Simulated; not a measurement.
Job for the program: R-wB97X-V/def2-TZVPPD on ethylamine (SMILES CCN). Files ending in .json are basis or fitting sets from the Basis Set Exchange.

Input:
```yaml
crystal:
  periodic: [false, false, false]
  atoms:
    - {symbol: C, position_ang: [-0.10145587, -1.26816376, 0.12050989]}
    - {symbol: C, position_ang: [0.51858702, 0.11875551, 0.17464902]}
    - {symbol: N, position_ang: [-0.22630885, 0.97907183, 1.09947903]}
    - {symbol: H, position_ang: [0.45784903, -1.91651162, -0.55588580]}
    - {symbol: H, position_ang: [-0.10804700, -1.72614843, 1.11011052]}
    - {symbol: H, position_ang: [-1.13235719, -1.22134083, -0.24107425]}
    - {symbol: H, position_ang: [0.57579304, 0.53190469, -0.84224428]}
    - {symbol: H, position_ang: [1.54264839, 0.04593266, 0.54787486]}
    - {symbol: H, position_ang: [0.16021103, 1.91573653, 1.11588267]}
    - {symbol: H, position_ang: [-1.19440730, 1.06418942, 0.80918744]}
basis:
  gaussian:
    orbitals: def2-TZVPPD.json
hamiltonian:
  xc: {name: wB97X-V}
scf: {lower_state_search: off}
```

It printed:

```
Functional definition: wB97X-V
[...]
these checks for a lower state are left out or cut short: stability, starts, cluster_reference, orbital_swaps, neighbouring_geometries, increment
integrals: 0.13 GiB planned
940 factors; their error is unknown
integrals: 0.17 GiB planned
315 factors; integrals over basis functions are off by at most 1.4e-5 eV
mean field: 1.43 GiB planned
mean field evaluation 1: about -3673.9866 eV, gradient 4.7e1 eV
mean field evaluation 2: about -3675.4481 eV, gradient 4.0e1 eV
mean field evaluation 4: about -3678.6334 eV, gradient 1.5e0 eV
mean field evaluation 8: about -3678.6453 eV, gradient 5.9e-2 eV
mean field evaluation 16: about -3678.6202 eV, gradient 6.6e-5 eV
mean field -3678.62019534 eV, -135.1867987204 hartree, gradient 5.1e-6 eV, S^2 0.000000; 0 other end points of the search recorded, 0 dependent functions left out
reference -3678.62019339 eV, -135.1867986489 hartree; 13, 13 occupied and 217, 217 virtual orbitals, 940 factors
Total energy: -3678.62019339 eV, -135.1867986489 hartree
Checks for a lower state left out: stability, starts, cluster_reference, orbital_swaps, neighbouring_geometries, increment
```

The calculation finished and met its thresholds.

Cost: roughly 7 core-seconds.
